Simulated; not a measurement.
Stretching the S1–H2 bond in H2S (SMILES S) (multiplicity 1 held, fragments rigid). Energies count from the point at 1.343 Å.
Geometry at that point (charge 0, multiplicity 1):
```xyz
3

S     -0.00037     0.10311     0.00000
H     -0.96731    -0.82833     0.00000
H      0.97319    -0.82142     0.00000
```

Signs of static correlation in cc-pV(T+d)Z, with CASSCF(4,3), from runs.

```tsv
R (Å)	T1 of restricted CCSD	⟨S²⟩ of UHF	largest double amplitude of restricted CCSD	weight of the CASSCF reference in MRCISD	CASSCF natural occupations
1.074	0.009	0.000	0.047	0.928	2.00 1.98 0.02
1.208	0.009	0.000	0.048	0.924	2.00 1.98 0.02
1.343	0.009	0.000	0.048	0.923	2.00 1.98 0.02
1.477	0.010	0.000	0.045	0.923	2.00 1.97 0.04
1.611	0.011	0.000	0.070	0.922	2.00 1.95 0.05
1.813	0.013	0.063	0.130	0.922	2.00 1.91 0.09
2.014	0.016	(withheld)	0.197	0.922	2.00 1.85 0.16
2.350	0.023	0.836	0.322	0.923	2.00 1.69 0.31
2.685	0.031	0.948	(withheld)	0.924	2.00 1.50 0.50
3.088	0.040	0.993	0.604	0.924	2.00 1.30 0.70
3.625	0.046	1.010	0.743	0.924	2.00 1.14 0.86
4.296	0.047	1.013	0.832	0.925	2.00 1.05 0.95
```

Q: Fill in the missing entries.

A: 
- 2.014, ⟨S²⟩ of UHF: 0.517
- 2.685, largest double amplitude of restricted CCSD: 0.457

Doubts at one or more of the structures used: active orbitals that take no part (SC-NEVPT2 on CASSCF(4,3)/cc-pV(T+d)Z); a restricted determinant that unrestricted orbitals would lower (R-CCSD(T)/cc-pV(T+d)Z); other coupled-cluster roots lie near (R-CCSD(T)/cc-pV(T+d)Z); a spin-contaminated determinant (U-CCSD(T)/cc-pV(T+d)Z); T1 above 0.05 (U-CCSD(T)/cc-pV(T+d)Z).
